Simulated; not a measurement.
System: sulfur atom, S, net charge 0, triplet state.

Property: singlet-triplet gap (E(singlet) - E(triplet); the singlet is one closed-shell determinant, which may describe it poorly; each state is the SCF solution reached for its spin; for the singlet the Hartree-Fock reference is unstable and T1 is 0.012), in kJ/mol. Valence correlation only, unless marked. UHF or UKS for open shells. Spin-orbit coupling is left out. No relativistic terms. Basis-set limits of correlation are two-point, X^-3; Hartree-Fock from the larger set.

```
level                                         program  singlet-triplet gap (kJ/mol)
--------------------------------------------  -------  ----------------------------
r2SCAN/def2-TZVPD                             unnamed                         197.0
PBE0/def2-TZVPD                               unnamed                           [?]
CCSD/aug-cc-pVDZ                              unnamed                           [?]
CCSD(T)/CBS(aug-cc-pV(T+d)Z,aug-cc-pV(Q+d)Z)  unnamed                         123.8
```

Some entries are withheld; supply them.


- PBE0/def2-TZVPD, singlet-triplet gap (kJ/mol): 179.4
- CCSD/aug-cc-pVDZ, singlet-triplet gap (kJ/mol): 148.1

The program is a quantum-chemistry and plane-wave code.
